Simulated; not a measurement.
Which isomer of CH4FSi− gives these data?

These gas-phase data were calculated for one isomer of CH4FSi− at PBE0-D3(BJ)/def2-SVPD (harmonic, unscaled wavenumbers; equilibrium rotational constants with average atomic masses):

| Quantity | Value |
| --- | --- |
| rotational constants | 17.08, 6.93, 5.336 GHz |
| all wavenumbers above 1500 cm⁻¹ | 3089, 3083, 2990, 1842 |

Candidates:

(1) `[CH2-][SiH2]F`, a singlet
(2) `C[SiH-]F`, a singlet

Which structure fits?

Candidate (2). 3 modes lie between 2750 and 3290 cm⁻¹, one for each C–H bond, while (1) has 2.

The same quantities for all candidates:

```tsv
	rotational constants (GHz)	wavenumbers above 1500 cm⁻¹	E above the lowest, PBE0-D3(BJ)/def2-SVPD (kcal/mol)
(1)	26.11, 6.001, 5.372	3181, 3098, 2115, 2096	6.5
(2)	17.08, 6.93, 5.336	3089, 3083, 2990, 1842	0.0
```

Each candidate is one conformer. Programs: an electronic-structure code.

Timing: 4 timed runs behind this (inputs of 7 atoms) took 6.3 to 36 s of wall time each, on one thread of Intel Xeon 6975P-C (Granite Rapids). The hosts were shared, and the program was a development build.
